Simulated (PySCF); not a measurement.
# BH3S (SMILES BS), step by step, part 3 of 3

PySCF 2.14.0.

## Step 5: The vertical excitations at EOM-CCSD/ANO-pVDZ (root kind ee, spin of roots singlet) (run 4)

input.py

```python
import numpy
from pyscf import gto, cc

mol = gto.M(
    atom=[
    ('B', (-0.391961, -0.462236, 0.125182)),
    ('S', (0.242480, 1.204791, -0.167037)),
    ('H', (-1.550178, -0.553324, 0.343262)),
    ('H', (0.333057, -1.395928, 0.094494)),
    ('H', (1.535427, 0.939956, -0.371346)),
],
    verbose=4,
    basis='ano-pvdz',
    max_memory=1860,
)

mf = mol.RHF()
mf.kernel()

mycc = cc.CCSD(mf, frozen=6)
mycc.kernel()
e_tot = mycc.e_tot
print(f'total energy: {e_tot:.8f} hartree')

e, vec = mycc.eomee_ccsd_singlet(nroots=6)
roots = numpy.atleast_1d(e) * 27.211386
print('EOM-EE-CCSD roots (eV)')
for i, w in enumerate(roots, 1):
    print('%3d %10.4f' % (i, w))
```

Run with:

```sh
$ OMP_NUM_THREADS=1 python input.py
```

Output:

```text
PySCF version 2.14.0

[INPUT] num. atoms = 5
[INPUT] num. electrons = 24
[INPUT] charge = 0
[INPUT] spin (= nelec alpha-beta = 2S) = 0
[INPUT] symmetry False subgroup None
[INPUT] Mole.unit = angstrom
[INPUT] Symbol           X                Y                Z      unit          X                Y                Z       unit  Magmom
[INPUT]  1 B     -0.391961000000  -0.462236000000   0.125182000000 AA   -0.740698941511  -0.873499444914   0.236559695725 Bohr   0.0
[INPUT]  2 S      0.242480000000   1.204791000000  -0.167037000000 AA    0.458220790685   2.276725027341  -0.315654182669 Bohr   0.0
[INPUT]  3 H     -1.550178000000  -0.553324000000   0.343262000000 AA   -2.929411864326  -1.045630818149   0.648671168970 Bohr   0.0
[INPUT]  4 H      0.333057000000  -1.395928000000   0.094494000000 AA    0.629386513869  -2.637921609612   0.178567780415 Bohr   0.0
[INPUT]  5 H      1.535427000000   0.939956000000  -0.371346000000 AA    2.901536514263   1.776259409142  -0.701742237453 Bohr   0.0

nuclear repulsion = 42.4702241569987
number of shells = 23
number of NR pGTOs = 470
number of NR cGTOs = 47
basis = ano-pvdz
ecp = {}

******** <class 'pyscf.scf.hf.RHF'> ********
method = RHF
initial guess = minao
damping factor = 0
level_shift factor = 0
DIIS = <class 'pyscf.scf.diis.CDIIS'>
diis_start_cycle = 1
diis_space = 8
diis_damp = 0
SCF conv_tol = 1e-09
SCF conv_tol_grad = None
SCF max_cycles = 50
direct_scf = True
direct_scf_tol = 1e-13
Set gradient conv threshold to 3.16228e-05
Initial guess from minao.
init E= -423.958915442505
  HOMO = -0.345051817832737  LUMO = 0.00919798388297455  gap/eV = 9.63963
cycle= 1 E= -423.966255410051  delta_E= -0.00734  |g|= 0.257  |ddm|= 2.56
  HOMO = -0.398061831192914  LUMO = 0.0620958268197511  gap/eV = 12.52153
cycle= 2 E= -423.994807606915  delta_E= -0.0286  |g|= 0.0872  |ddm|= 0.431
  HOMO = -0.40199856757206  LUMO = 0.086477292689497  gap/eV = 13.29211
cycle= 3 E= -423.997902806586  delta_E= -0.0031  |g|= 0.0284  |ddm|= 0.107
  HOMO = -0.39760938775444  LUMO = 0.0849979864628012  gap/eV = 13.13242
cycle= 4 E= -423.998379691823  delta_E= -0.000477  |g|= 0.0056  |ddm|= 0.0533
  HOMO = -0.398940777040121  LUMO = 0.0847809851231238  gap/eV = 13.16274
cycle= 5 E= -423.998401866176  delta_E= -2.22e-05  |g|= 0.00182  |ddm|= 0.0109
  HOMO = -0.398916372801231  LUMO = 0.0846708314881366  gap/eV = 13.15908
cycle= 6 E= -423.998404781922  delta_E= -2.92e-06  |g|= 0.000491  |ddm|= 0.00453
  HOMO = -0.39891088552251  LUMO = 0.0847426612289617  gap/eV = 13.16088
cycle= 7 E= -423.998405061499  delta_E= -2.8e-07  |g|= 0.000139  |ddm|= 0.00171
  HOMO = -0.398932258288507  LUMO = 0.0847188729394674  gap/eV = 13.16082
cycle= 8 E= -423.998405083061  delta_E= -2.16e-08  |g|= 4.66e-05  |ddm|= 0.000442
  HOMO = -0.398923126075951  LUMO = 0.0847235824818711  gap/eV = 13.16070
cycle= 9 E= -423.998405085673  delta_E= -2.61e-09  |g|= 1.03e-05  |ddm|= 0.000168
  HOMO = -0.39892502525143  LUMO = 0.0847227067065357  gap/eV = 13.16073
cycle= 10 E= -423.998405085799  delta_E= -1.26e-10  |g|= 1.87e-06  |ddm|= 3.91e-05
  HOMO = -0.398924560627063  LUMO = 0.0847227254043905  gap/eV = 13.16071
Extra cycle  E= -423.998405085801  delta_E= -1.14e-12  |g|= 8.04e-07  |ddm|= 3.95e-06
converged SCF energy = -423.998405085801

******** <class 'pyscf.cc.ccsd.CCSD'> ********
CC2 = 0
CCSD nocc = 6, nmo = 41
frozen orbitals 6
max_cycle = 50
direct = 0
conv_tol = 1e-07
conv_tol_normt = 1e-05
diis_space = 6
diis_start_cycle = 0
diis_start_energy_diff = 1e+09
Init t2, MP2 energy = -424.230620792079  E_corr(MP2) -0.232215706278856
Init E_corr(CCSD) = -0.232215706279297
cycle = 1  E_corr(CCSD) = -0.257379594979711  dE = -0.0251638887  norm(t1,t2) = 0.0489485
cycle = 2  E_corr(CCSD) = -0.264434726287294  dE = -0.00705513131  norm(t1,t2) = 0.0165886
cycle = 3  E_corr(CCSD) = -0.266892821281828  dE = -0.00245809499  norm(t1,t2) = 0.00869588
cycle = 4  E_corr(CCSD) = -0.267686554745321  dE = -0.000793733463  norm(t1,t2) = 0.00323281
cycle = 5  E_corr(CCSD) = -0.267492502107319  dE = 0.000194052638  norm(t1,t2) = 0.0016027
cycle = 6  E_corr(CCSD) = -0.267501525635761  dE = -9.02352844e-06  norm(t1,t2) = 0.000286282
cycle = 7  E_corr(CCSD) = -0.267507389380158  dE = -5.8637444e-06  norm(t1,t2) = 6.13971e-05
cycle = 8  E_corr(CCSD) = -0.267507205558373  dE = 1.83821785e-07  norm(t1,t2) = 1.90759e-05
cycle = 9  E_corr(CCSD) = -0.267506868414416  dE = 3.37143958e-07  norm(t1,t2) = 6.17658e-06
cycle = 10  E_corr(CCSD) = -0.26750674653014  dE = 1.21884275e-07  norm(t1,t2) = 1.46588e-06
cycle = 11  E_corr(CCSD) = -0.267506701662868  dE = 4.48672727e-08  norm(t1,t2) = 4.6855e-07
CCSD converged
E(CCSD) = -424.2659117874634  E_corr = -0.2675067016628676
total energy: -424.26591179 hartree

******** <class 'pyscf.cc.eom_rccsd.EOMEESinglet'> ********
max_space = 20
max_cycle = 50
conv_tol = 1e-07
partition = None
EOM-CCSD root 0 E = 0.2305569944924588  qpwt = 0.892262  conv = True
EOM-CCSD root 1 E = 0.2363487276523308  qpwt = 0.939784  conv = True
EOM-CCSD root 2 E = 0.2664570317722459  qpwt = 0.949729  conv = True
EOM-CCSD root 3 E = 0.2960893344389364  qpwt = 0.952913  conv = True
EOM-CCSD root 4 E = 0.3484566985502665  qpwt = 0.92601  conv = True
EOM-CCSD root 5 E = 0.3540719679016143  qpwt = 0.939142  conv = True
EOM-EE-CCSD roots (eV)
  1     6.2738
  2     6.4314
  3     7.2507
  4     8.0570
  5     9.4820
  6     9.6348
```

Run time: 44 s. Hardware: 1 thread of Arm Neoverse V1, shared host; peak memory 0.16 GiB.

The roots found:

```csv
excited state,energy (eV)
1,6.274
2,6.431
3,7.251
4,8.057
5,9.482
6,9.635
```

## Step 6: What came out

What follows sums up all 3 parts.

```
                                                                quantity             value
                               run 1, HF/LANL08: total energy at the end      -36.34827 Eh
                                         run 1, HF/LANL08: dipole moment            1.36 D
                                           run 1, HF/LANL08: HOMO energy         -10.92 eV
                                           run 1, HF/LANL08: LUMO energy           2.33 eV
                                         run 1, HF/LANL08: HOMO–LUMO gap          13.25 eV
                            run 2, HF/LANL08: lowest harmonic wavenumber          629 cm⁻¹
                           run 2, HF/LANL08: highest harmonic wavenumber         2838 cm⁻¹
                                     run 2, HF/LANL08: zero-point energy       83.3 kJ/mol
run 2, HF/LANL08: ideal-gas entropy at 350 K (symmetry number 1 as used)  60.4 cal/(mol K)
                               run 3, NEVPT2(2,3)/6-311+G*: total energy     -424.32329 Eh
       run 3, NEVPT2(2,3)/6-311+G*: dipole moment (Hartree–Fock density)            1.12 D
        run 3, NEVPT2(2,3)/6-311+G*: HOMO energy (Hartree–Fock orbitals)         -10.91 eV
        run 3, NEVPT2(2,3)/6-311+G*: LUMO energy (Hartree–Fock orbitals)           1.43 eV
      run 3, NEVPT2(2,3)/6-311+G*: HOMO–LUMO gap (Hartree–Fock orbitals)          12.34 eV
             run 4, EOM-CCSD/ANO-pVDZ: ground-state or mean-field energy     -424.26591 Eh
          run 4, EOM-CCSD/ANO-pVDZ: dipole moment (Hartree–Fock density)            0.93 D
           run 4, EOM-CCSD/ANO-pVDZ: HOMO energy (Hartree–Fock orbitals)         -10.86 eV
           run 4, EOM-CCSD/ANO-pVDZ: LUMO energy (Hartree–Fock orbitals)           2.31 eV
         run 4, EOM-CCSD/ANO-pVDZ: HOMO–LUMO gap (Hartree–Fock orbitals)          13.16 eV
   run 4, EOM-CCSD/ANO-pVDZ: correlation energy (6 core orbitals frozen)        -267.5 mEh
                                 run 4, EOM-CCSD/ANO-pVDZ: T1 diagnostic             0.016
              run 4, EOM-CCSD/ANO-pVDZ: lowest singlet excitation energy           6.27 eV
```

**Reading.** The optimisation (run 1, HF/LANL08) took 8 steps and changed the energy by -0.390 eV. All 9 modes (run 2, HF/LANL08) are real, so the shape is a minimum at this level. The basis has no diffuse functions, so Rydberg states are missing or pushed up, and the true lowest state may lie lower. Mulliken charges (run 4, EOM-CCSD/ANO-pVDZ) of the mean-field density run from -0.13 on S2 to +0.09 on H5.
